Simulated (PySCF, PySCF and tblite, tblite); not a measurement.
# C₄H₉−: a scan of pyramidal angle, part 4 of 4

PySCF and tblite. Atoms count from 0. The steps go on from the part before.

## (21) Couplings, coordinate held at -15.5: B3LYP/6-31G*+pcJ-1

Job settings and geometry (Å):

```
{"job": {"kind": "j", "xc": "B3LYP", "basis": {"default": "6-31G*", "H": "pcJ-1"}, "nuclei": ["H"], "every": 1, "pop": false}, "charge": -1, "multiplicity": 1}
C      1.821950     0.259169     0.121284
C      0.855264    -0.668216    -0.375458
C     -0.753170    -0.617935     0.209762
C     -1.327275     0.762667    -0.019470
H      2.228654     0.125498     1.124569
H      1.831007     1.286236    -0.245407
H      0.691005    -0.566382    -1.459960
H      1.118601    -1.718013    -0.161065
H     -0.721857    -0.835418     1.281548
H     -1.361681    -1.388617    -0.282520
H     -2.264654     0.945649     0.523630
H     -1.512451     0.931651    -1.082098
H     -0.584924     1.492117     0.312994
```

What it wrote:

```text
coarse grid: 9928 points
cycle   1  E = -157.6154753027  dE =  1.715e-01  |g| = 7.432e-01  |ddm| = 2.758e+00
cycle   2  E = -156.6415836805  dE =  9.739e-01  |g| = 1.549e+00  |ddm| = 9.640e+00
cycle   3  E = -157.7385246853  dE = -1.097e+00  |g| = 3.800e-01  |ddm| = 9.475e+00
cycle   4  E = -157.7841493151  dE = -4.562e-02  |g| = 1.123e-01  |ddm| = 6.487e-01
cycle   5  E = -157.7884837223  dE = -4.334e-03  |g| = 4.406e-02  |ddm| = 3.228e-01
cycle   6  E = -157.7889579321  dE = -4.742e-04  |g| = 1.491e-02  |ddm| = 7.745e-02
cycle   7  E = -157.7890126629  dE = -5.473e-05  |g| = 2.934e-03  |ddm| = 1.947e-02
cycle   8  E = -157.7890150128  dE = -2.350e-06  |g| = 6.358e-04  |ddm| = 5.507e-03
final grid: 93184 points
cycle   9  E = -157.7593256391  dE = -3.347e-05  |g| = 6.491e-03  |ddm| = 2.983e-02
cycle  10  E = -157.7593155908  dE =  1.005e-05  |g| = 8.789e-03  |ddm| = 2.453e-02
cycle  11  E = -157.7593372717  dE = -2.168e-05  |g| = 6.742e-04  |ddm| = 1.513e-02
cycle  12  E = -157.7593373831  dE = -1.114e-07  |g| = 3.103e-04  |ddm| = 2.068e-03
cycle  13  E = -157.7593374098  dE = -2.674e-08  |g| = 7.084e-05  |ddm| = 6.130e-04
cycle  14  E = -157.7593374112  dE = -1.350e-09  |g| = 1.825e-05  |ddm| = 1.620e-04
cycle  15  E = -157.7593374113  dE = -8.896e-11  |g| = 5.189e-06  |ddm| = 3.021e-05
converged SCF energy = -157.7593374113

Indirect spin-spin couplings (Hz)
  i      j    bonds     total        FC       PSO       DSO        SD
  4 H    5 H    2      2.825     2.273     3.646    -3.094         -
  4 H    6 H    3     13.093    14.224     1.823    -2.954         -
  4 H    7 H    3      5.168     5.453     0.343    -0.629         -
  4 H    9 H    4     -0.440     0.024     1.007    -1.470         -
  4 H   10 H    5     -0.184     0.095     0.668    -0.946         -
  4 H   11 H    5     -0.317     0.059     0.861    -1.236         -
  4 H   12 H    5      0.160     0.169    -0.085     0.077         -
  5 H    6 H    3      6.317     6.567     0.257    -0.507         -
  5 H    7 H    3     12.766    13.884     1.817    -2.934         -
  5 H    8 H    4     -0.188     0.118     0.779    -1.086         -
  5 H    9 H    4     -0.384     0.247     0.902    -1.533         -
  5 H   10 H    5     -0.326    -0.034     0.621    -0.912         -
  5 H   12 H    5      0.249    -0.314    -1.325     1.887         -
  6 H    7 H    2    -11.473   -11.181     1.899    -2.191         -
  6 H    8 H    3      5.507     6.272     1.656    -2.422         -
  6 H    9 H    3      1.820     1.678     0.171    -0.029         -
  6 H   10 H    4     -1.271    -0.863     1.107    -1.515         -
  6 H   12 H    4     -0.533    -0.435     0.183    -0.280         -
  7 H    8 H    3      2.560     2.454     0.191    -0.085         -
  7 H    9 H    3      1.356     1.288     0.135    -0.068         -
  7 H   10 H    4      1.272     1.714     1.162    -1.605         -
  7 H   11 H    4     -0.410    -0.001     0.996    -1.405         -
  7 H   12 H    4     -0.366     0.132     1.015    -1.512         -
  8 H    9 H    2     -9.091    -8.932     2.187    -2.346         -
  8 H   10 H    3      5.521     5.664     0.297    -0.439         -
  8 H   11 H    3     14.294    15.246     1.937    -2.890         -
  8 H   12 H    3      2.421     2.550     0.588    -0.718         -
  9 H   10 H    3      1.281     1.649     0.679    -1.046         -
  9 H   11 H    3      6.028     6.114     0.309    -0.395         -
  9 H   12 H    3     14.148    15.083     1.923    -2.858         -
 10 H   11 H    2    -11.235   -10.843     2.254    -2.646         -
 10 H   12 H    2    -12.192   -11.722     2.153    -2.623         -
 11 H   12 H    2    -13.606   -13.150     2.035    -2.492         -
```

It took 8.3 s on 1 thread of Intel Xeon Platinum 8488C, shared host; peak memory 0.71 GiB.

Key values: HOMO 2.86 eV, LUMO 5.98 eV.

## (22) Couplings, coordinate held at -39.8: B3LYP/6-31G*+pcJ-1

Job settings and geometry (Å):

```
{"job": {"kind": "j", "xc": "B3LYP", "basis": {"default": "6-31G*", "H": "pcJ-1"}, "nuclei": ["H"], "every": 1, "pop": false}, "charge": -1, "multiplicity": 1}
C      1.923778     0.187522     0.080043
C      0.797359    -0.684974    -0.424806
C     -0.631944    -0.573041     0.231447
C     -1.280523     0.772526    -0.055225
H      1.978349     0.043399     1.201374
H      1.607930     1.268251    -0.035859
H      0.653043    -0.518416    -1.506771
H      1.086437    -1.745448    -0.306913
H     -0.518036    -0.694973     1.314508
H     -1.292769    -1.380684    -0.126096
H     -2.199459     0.921996     0.521113
H     -1.518707     0.863256    -1.116374
H     -0.574188     1.561864     0.200600
```

What it wrote:

```text
coarse grid: 9928 points
cycle   1  E = -157.6368157002  dE =  1.409e-01  |g| = 7.092e-01  |ddm| = 2.710e+00
cycle   2  E = -156.5131226559  dE =  1.124e+00  |g| = 1.553e+00  |ddm| = 9.831e+00
cycle   3  E = -157.7437348199  dE = -1.231e+00  |g| = 4.034e-01  |ddm| = 9.708e+00
cycle   4  E = -157.7918451241  dE = -4.811e-02  |g| = 1.230e-01  |ddm| = 5.570e-01
cycle   5  E = -157.7976959419  dE = -5.851e-03  |g| = 4.581e-02  |ddm| = 3.706e-01
cycle   6  E = -157.7982651068  dE = -5.692e-04  |g| = 1.215e-02  |ddm| = 9.292e-02
cycle   7  E = -157.7982986554  dE = -3.355e-05  |g| = 3.661e-03  |ddm| = 1.576e-02
cycle   8  E = -157.7983022180  dE = -3.563e-06  |g| = 7.766e-04  |ddm| = 7.113e-03
final grid: 93184 points
cycle   9  E = -157.7671637008  dE = -2.903e-05  |g| = 5.667e-03  |ddm| = 2.323e-02
cycle  10  E = -157.7671570199  dE =  6.681e-06  |g| = 7.471e-03  |ddm| = 1.679e-02
cycle  11  E = -157.7671724614  dE = -1.544e-05  |g| = 4.078e-04  |ddm| = 9.950e-03
cycle  12  E = -157.7671724936  dE = -3.227e-08  |g| = 2.290e-04  |ddm| = 1.142e-03
cycle  13  E = -157.7671725080  dE = -1.432e-08  |g| = 5.754e-05  |ddm| = 5.001e-04
cycle  14  E = -157.7671725089  dE = -9.087e-10  |g| = 1.547e-05  |ddm| = 1.388e-04
converged SCF energy = -157.7671725089

Indirect spin-spin couplings (Hz)
  i      j    bonds     total        FC       PSO       DSO        SD
  4 H    5 H    2     -8.117    -8.753     2.339    -1.703         -
  4 H    6 H    3     13.357    14.356     1.734    -2.734         -
  4 H    7 H    3      2.788     2.983     0.367    -0.562         -
  4 H    9 H    4     -0.591    -0.158     0.939    -1.372         -
  4 H   10 H    5     -0.203     0.032     0.564    -0.798         -
  4 H   11 H    5     -0.399    -0.043     0.832    -1.188         -
  4 H   12 H    5      0.196     0.115    -0.293     0.373         -
  5 H    6 H    3      3.966     4.131     0.273    -0.438         -
  5 H    7 H    3     16.166    17.157     1.740    -2.731         -
  5 H    8 H    4     -0.381    -0.236     0.334    -0.479         -
  5 H    9 H    4     -1.107    -0.464     0.974    -1.618         -
  5 H   10 H    5     -0.525    -0.263     0.546    -0.809         -
  5 H   12 H    5     -0.318    -1.088    -1.986     2.756         -
  6 H    7 H    2    -12.668   -12.425     1.761    -2.003         -
  6 H    8 H    3      9.450    10.331     1.831    -2.712         -
  6 H    9 H    3      1.575     1.635     0.405    -0.465         -
  6 H   10 H    4     -0.861    -0.408     1.128    -1.581         -
  6 H   12 H    4     -0.415    -0.329     0.124    -0.210         -
  7 H    8 H    3      2.246     2.306     0.411    -0.471         -
  7 H    9 H    3      3.976     3.922     0.057    -0.003         -
  7 H   10 H    4      1.042     1.513     1.214    -1.685         -
  7 H   11 H    4     -0.539    -0.117     0.974    -1.396         -
  7 H   12 H    4     -0.905    -0.349     1.120    -1.676         -
  8 H    9 H    2    -10.829   -10.584     1.952    -2.198         -
  8 H   10 H    3      4.789     4.895     0.290    -0.395         -
  8 H   11 H    3     13.959    14.891     1.949    -2.881         -
  8 H   12 H    3      2.856     3.005     0.492    -0.641         -
  9 H   10 H    3      2.069     2.335     0.536    -0.802         -
  9 H   11 H    3      5.331     5.428     0.321    -0.418         -
  9 H   12 H    3     14.614    15.552     1.932    -2.870         -
 10 H   11 H    2    -11.339   -10.899     2.257    -2.697         -
 10 H   12 H    2    -12.283   -11.790     2.186    -2.679         -
 11 H   12 H    2    -13.485   -13.019     2.066    -2.533         -
```

It took 8.1 s on 1 thread of Intel Xeon Platinum 8488C, shared host; peak memory 0.71 GiB.

In short: HOMO 2.57 eV, LUMO 5.71 eV.

## (23) The scan in numbers

Job settings and geometry (Å):

```
{"job": {"smiles": "[CH2-]CCC", "charge": -1, "mult": 1, "motion": "pyramidal angle", "what": "anion", "atoms": [0], "drives": [{"terms": [["t", [5, 1, 4, 0], 0.3333333333333333], ["t", [1, 4, 5, 0], 0.3333333333333333], ["t", [4, 5, 1, 0], 0.3333333333333333]], "values": [-1.3, -1, -0.7, -0.35, 0, 0.35, 0.7, 1, 1.3], "scaled": true}], "study": "scan", "seed": 143, "jobs": [{"kind": "nmr", "xc": "PBE0", "basis": "pcSseg-1", "solvent": "cyclohexane", "every": 1}, {"kind": "j", "xc": "B3LYP", "basis": {"default": "6-31G*", "H": "pcJ-1"}, "nuclei": ["H"], "every": 1}], "xc": "PBE0", "basis": "pcSseg-1", "kind": "scan"}, "charge": -1, "multiplicity": 1}
C      1.921236     0.184903     0.081243
C      0.794155    -0.687417    -0.422635
C     -0.635498    -0.574368     0.231822
C     -1.282156     0.771690    -0.056211
H      1.976366     0.042441     1.203196
H      1.605387     1.265289    -0.036170
H      0.649771    -0.520669    -1.504429
H      1.082595    -1.747980    -0.304979
H     -0.525521    -0.696225     1.315334
H     -1.295328    -1.382030    -0.127051
H     -2.202745     0.921354     0.517068
H     -1.517354     0.864179    -1.117739
H     -0.575295     1.559319     0.202823
```

What it wrote:

```text
coordinate    xTB      DFT (kcal/mol)
    45.30    6.237    6.506
    37.90    1.084    2.324
    29.00    0.771    3.706
    16.10    5.042   16.969
    -0.10    9.391   13.586
   -15.50    6.695    6.932
   -29.70    2.092    1.407
   -39.80    0.000    0.000
   -47.40    2.505    2.379
```

Hardware: 1 thread of Intel Xeon Platinum 8488C, shared host.

Shieldings (ppm) of atoms that vary much, hydrogens weighed ten times:

```csv
coordinate (°),DFT energy (kcal/mol),H12,H9,C0,H8,H4
45.3,6.51,27.02,27.67,173.8,30.05,31.37
37.9,2.32,25.34,27.81,174.0,30.14,31.87
29.0,3.71,21.85,28.18,177.5,30.38,32.49
16.1,16.97,11.61,30.08,190.3,31.42,34.10
-0.1,13.59,24.61,31.98,205.4,32.75,33.77
-15.5,6.93,29.19,31.05,207.0,33.08,33.51
-29.7,1.41,29.29,30.40,196.7,32.52,33.49
-39.8,0.00,29.27,30.03,184.0,32.01,33.43
-47.4,2.38,29.30,29.79,175.3,31.63,33.32
```


```csv
coordinate (°),H4–H5,H5–H7,H9–H12,H11–H12,H7–H12,H10–H12
45.3,-18.7,2.4,-1.3,0.4,11.7,-0.6
37.9,-13.5,1.2,-0.9,0.5,12.0,-0.6
29.0,-7.8,0.0,0.3,0.6,11.8,-0.3
16.1,0.0,0.6,7.3,-2.9,8.8,-1.1
-0.1,4.2,8.6,7.6,-13.2,1.1,-12.4
-15.5,2.8,12.8,14.1,-13.6,-0.4,-12.2
-29.7,-1.9,14.9,14.3,-13.5,-0.6,-12.2
-39.8,-8.1,16.2,14.6,-13.5,-0.9,-12.3
-47.4,-13.7,16.4,14.9,-13.5,-1.1,-12.4
```

## (24) Summary of results

The summary covers parts 1 to 4.

| quantity | value |
| --- | --- |
| energy range along the scan | DFT 16.97, xTB 9.39 kcal/mol |
| range of σ(H12) | 11.61 to 29.30 ppm |

**Reading.** The coupling H4–H5 swings from -18.7 to 4.2 Hz along the coordinate. The DFT energy changes by 16.97 kcal/mol over the points computed, against kT of 0.59 kcal/mol at 298 K. Bonds changed along the way.

The anion's highest level is positive in at least one run, so there the basis alone may hold the extra electron.
